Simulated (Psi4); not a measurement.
**BH2Cl (SMILES BCl): TPSS/aug-cc-pVDZ (density fitting with cc-pvqz-jkfit, sweep point 5)**

Aim: the vertical singlet–triplet gap of BH2Cl at TPSS/aug-cc-pVDZ (density fitting with cc-pvqz-jkfit, sweep point 5), from 2 runs. 

The calculation is run with Psi4 1.11.

4 further runs of the same task are left out: 4 that didn't finish.

**1. The system as given**

The species is BH2Cl (4 atoms), meant as a singlet with charge 0. As SMILES, `BCl`. The shape is that of a PBE0-D4/def2-TZVP optimisation.

Bond lengths: B1–Cl2 1.733 Å, B1–H3 1.190 Å, B1–H4 1.190 Å. Angles: Cl2–B1–H3 118.1°, Cl2–B1–H4 118.1°, H3–B1–H4 123.7°.

**2. The energy at TPSS/aug-cc-pVDZ (density fitting with cc-pvqz-jkfit, sweep point 5)**

job.in

```
memory 1600 MB

molecule system {
  B     -0.22053104     0.04100706    -0.14229638
  Cl     2.57947616    -0.74700874     1.36287048
  H     -2.09041504    -1.05730177     0.45429016
  H     -0.16365028     1.64935296    -1.71322570
  units au
  symmetry c1
}

set globals {
  basis                aug-cc-pVDZ
  puream               true
  scf_type             df
  dft_radial_points    99
  dft_spherical_points 590
  df_basis_scf         cc-pvqz-jkfit
}

energy('tpss')
```

Command:

```console
psi4 -i job.in -o job.out -n 1
```

job.out:

```text
[...]
  Running in c1 symmetry.
[...]
  Nuclear repulsion =   37.783015980830257
[...]
  Multiplicity = 1
[...]
  Nalpha       = 12
  Nbeta        = 12
[...]
    Number of basis functions: 68
[...]
   @DF-RKS iter   1:  -486.17785785319023   -2.33573e-01   6.03073e-03 ADIIS/DIIS
[...]
   @DF-RKS iter   7:  -486.30441615233286   -1.59441e-07   7.96754e-07 DIIS
[...]
    Orbital Energies [Eh]
    ---------------------
    Doubly Occupied:
       1A   -101.020796     2A     -9.260264     3A     -7.036928
       4A     -7.033180     5A     -7.029085     6A     -6.660905
       7A     -0.795326     8A     -0.483916     9A     -0.371686
      10A     -0.367776    11A     -0.329183    12A     -0.273347
[...]
  @DF-RKS Final Energy:  -486.30441615233286
   => Energetics <=
    Nuclear Repulsion Energy =             37.7830159808302568
    One-Electron Energy =                -744.3088334518507736
    Two-Electron Energy =                 253.2989795352069962
    DFT Exchange-Correlation Energy =     -33.0775782165192780
    Empirical Dispersion Energy =           0.0000000000000000
    VV10 Nonlocal Energy =                  0.0000000000000000
    Total Energy =                       -486.3044161523328626
[...]
 Multipole Moments:
 ------------------------------------------------------------------------------------
     Multipole            Electronic (a.u.)      Nuclear  (a.u.)        Total (a.u.)
 ------------------------------------------------------------------------------------
 L = 1.  Multiply by 2.5417464519 to convert [e a0] to [Debye]
 Dipole X            :          2.0758109           -2.2620037           -0.1861928
 Dipole Y            :         -0.5840644            0.6365030            0.0524386
 Dipole Z            :          1.1157020           -1.2158337           -0.1001317
 Magnitude           :                                                    0.2178163
[...]
```

Wall time 17 s (1 thread of Intel Xeon Platinum 8375C at 2.90GHz (Ice Lake), shared host); peak memory 1.4 GiB.

**3. The triplet at the same level**

input.inp

```
memory 1600 mb

molecule system {
  0 3
  B     -0.22053104     0.04100706    -0.14229638
  Cl     2.57947616    -0.74700874     1.36287048
  H     -2.09041504    -1.05730177     0.45429016
  H     -0.16365028     1.64935296    -1.71322570
  units au
  symmetry c1
}

set reference uks
set puream true
set scf_type df
set dft_radial_points 99
set dft_spherical_points 590
set df_basis_scf cc-pvqz-jkfit
set maxiter 150

energy("tpss/aug-cc-pVDZ")
```

Command:

```console
psi4 input.inp input.out -n 1
```

input.out:

```text
[...]
  Running in c1 symmetry.
[...]
  Nuclear repulsion =   37.783015980830257
[...]
  Multiplicity = 3
[...]
  Nalpha       = 13
  Nbeta        = 11
[...]
    Number of basis functions: 68
[...]
   @DF-UKS iter   1:  -485.82458536710095    1.19699e-01   9.32255e-03 DIIS/ADIIS
[...]
   @DF-UKS iter   9:  -486.14117812578797   -7.83807e-08   9.49004e-07 DIIS
[...]
   @S^2 Observed:                2.003828973E+00
[...]
    Orbital Energies [Eh]
    ---------------------
    Alpha Occupied:
       1A   -101.071386     2A     -9.307720     3A     -7.087319
       4A     -7.081494     5A     -7.075851     6A     -6.615855
       7A     -0.832945     8A     -0.509832     9A     -0.411128
      10A     -0.391155    11A     -0.354262    12A     -0.326508
      13A     -0.123370
    Alpha Virtual:
      14A     -0.006783    15A      0.003646    16A      0.014494
      17A      0.022299    18A      0.045173    19A      0.060683
      20A      0.067669    21A      0.089244    22A      0.092977
      23A      0.099809    24A      0.112907    25A      0.127700
[...]
  @DF-UKS Final Energy:  -486.14117812578797
   => Energetics <=
    Nuclear Repulsion Energy =             37.7830159808302568
    One-Electron Energy =                -743.6024516918821519
    Two-Electron Energy =                 252.6949884383425911
    DFT Exchange-Correlation Energy =     -33.0167308530786059
    Empirical Dispersion Energy =           0.0000000000000000
    VV10 Nonlocal Energy =                  0.0000000000000000
    Total Energy =                       -486.1411781257879738
[...]
 Multipole Moments:
 ------------------------------------------------------------------------------------
     Multipole            Electronic (a.u.)      Nuclear  (a.u.)        Total (a.u.)
 ------------------------------------------------------------------------------------
 L = 1.  Multiply by 2.5417464519 to convert [e a0] to [Debye]
 Dipole X            :          2.4809187           -2.2620037            0.2189150
 Dipole Y            :         -0.6981768            0.6365030           -0.0616738
 Dipole Z            :          1.3335888           -1.2158337            0.1177552
 Magnitude           :                                                    0.2561127
[...]
```

It took 35 s on 1 thread of Intel Xeon Platinum 8375C at 2.90GHz (Ice Lake), shared host; peak memory 1.4 GiB.

**4. Results**

Level: TPSS/aug-cc-pVDZ (density fitting with cc-pvqz-jkfit, sweep point 5).

```
                                        quantity          value
                           singlet: total energy  -486.30442 Eh
                          singlet: dipole moment         0.55 D
                            singlet: HOMO energy       -7.44 eV
                            singlet: LUMO energy       -2.63 eV
                          singlet: HOMO–LUMO gap        4.81 eV
                           triplet: total energy  -486.14118 Eh
                          triplet: dipole moment         0.65 D
     triplet: HOMO energy (highest over α and β)       -3.36 eV
                                   triplet: ⟨S²⟩          2.004
vertical energy of the triplet above the singlet       4.442 eV
```

At this shape the triplet lies 4.44 eV (102 kcal/mol) above the singlet.
